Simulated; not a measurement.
in.yaml

```yaml
crystal:
  periodic: [false, false, false]
  atoms:
    - {symbol: B, position_ang: [0.000005, -0.307158, 1.369538]}
    - {symbol: O, position_ang: [-0.000025, -0.189174, 0.073646]}
    - {symbol: Si, position_ang: [0.000022, -0.062217, -3.638184]}
    - {symbol: H, position_ang: [-0.000003, 0.558549, 2.195001]}
basis:
  gaussian: {orbitals: "6-31G*"}
magnetization: {spin_polarized: true, initial_magnetization: 2}
correlation: {method: ccsd_t, electrons: outside_noble_gas}
scf: {lower_state_search: off}
```

```sh
$ dft run in.yaml --threads 1 --pin off --events-out ev --progress --plain --max-ram 2393MiB
```

(1) Roughly how long does this take on 1 thread of Intel Xeon, shared host, and how much host memory?

```
these checks for a lower state are left out or cut short: stability, starts, cluster_reference, orbital_swaps, neighbouring_geometries, increment
464 factors; integrals over basis functions are off by at most 1.1e-3 eV
mean field evaluation 1: about -10579.1461 eV, gradient 2.9e1 eV
mean field evaluation 2: about -10579.1647 eV, gradient 3.0e1 eV
mean field evaluation 4: about -10583.5830 eV, gradient 2.3e0 eV
mean field evaluation 8: about -10583.6629 eV, gradient 2.8e-1 eV
mean field evaluation 16: about -10583.6817 eV, gradient 1.1e-1 eV
mean field -10583.71410110 eV, -388.9443193162 hartree, gradient 3.1e-6 eV, S^2 2.248039; 0 other end points of the search recorded, 0 dependent functions left out
7 core orbitals not correlated: weight in the atoms' cores, before any rotation towards them, 1.000 or more for the frozen orbitals, at most 0.000 for the correlated occupied ones
reference -10583.71410110 eV, -388.9443193162 hartree; 8, 6 occupied and 36, 38 virtual orbitals, 464 factors
second order -8.11089145 eV of doubles, -0.00000000 eV of singles
cycle   1  -8.29309099 eV  change   -1.8e-1 eV  update   1.3e-1
cycle   2  -8.76686678 eV  change   -4.7e-1 eV  update   5.8e-2
cycle   3  -9.03417683 eV  change   -2.7e-1 eV  update   4.6e-2
cycle   4  -9.09712765 eV  change   -6.3e-2 eV  update   2.5e-2
cycle   5  -9.13506411 eV  change   -3.8e-2 eV  update   1.2e-2
cycle   6  -9.14193341 eV  change   -6.9e-3 eV  update   4.4e-3
cycle   7  -9.14524865 eV  change   -3.3e-3 eV  update   1.9e-3
cycle   8  -9.14644461 eV  change   -1.2e-3 eV  update   8.3e-4
cycle   9  -9.14656750 eV  change   -1.2e-4 eV  update   3.6e-4
cycle  10  -9.14670942 eV  change   -1.4e-4 eV  update   1.7e-4
cycle  11  -9.14678130 eV  change   -7.2e-5 eV  update   6.8e-5
cycle  12  -9.14680095 eV  change   -2.0e-5 eV  update   3.3e-5
cycle  13  -9.14680544 eV  change   -4.5e-6 eV  update   2.2e-5
cycle  14  -9.14681356 eV  change   -8.1e-6 eV  update   1.7e-5
perturbative correction -0.32782773 eV, -0.0120474467 hartree
Total energy: -10593.18874238 eV, -389.2925059612 hartree
Checks for a lower state left out: stability, starts, cluster_reference, orbital_swaps, neighbouring_geometries, increment
```

Results:

(1) 4.8 s wall and 0.19 GiB.
